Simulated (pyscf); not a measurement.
H₃C–CH₂–Zn–OH + methanol (H₃C–OH) -> propane (H₃C–CH₂–CH₃) + HO–Zn–OH, a four-centre exchange (singlet surface; C–Zn, C–O broken, C–C, O–Zn formed). Structures and frequencies: ωB97X-D3(BJ)/def2-SVP in PySCF. Energies in kcal/mol from the separated reactants.

Small-basis levels: PySCF, no dispersion term, spherical d functions. 

**Question.** In single points HF/STO-3G puts the saddle at 103.0 kcal/mol and the reaction energy at -49.2 kcal/mol. Should these be trusted to within a few kcal/mol? Compare with ωB97M-D3(BJ)/def2-TZVP.

**Answer.** ωB97M-D3(BJ)/def2-TZVP gives ΔE‡ = 68.0 kcal/mol and ΔE = -26.3 kcal/mol. HF/STO-3G lies 35.0 kcal/mol over it in the barrier and 22.9 kcal/mol under it in the reaction energy, so on this step it does not hold to within 3.0 kcal/mol. ωB97M-D3(BJ)/def2-TZVP has limits of its own. On the reactant side the descent ends in a bound adduct (not fully relaxed), 13.5 kcal/mol under the separated species and 82.3 kcal/mol under the saddle at ωB97X-D3(BJ)/def2-TZVP. One saddle was located; it need not be the lowest between these sides. In the def2 sets elements up to Kr have no core potential.
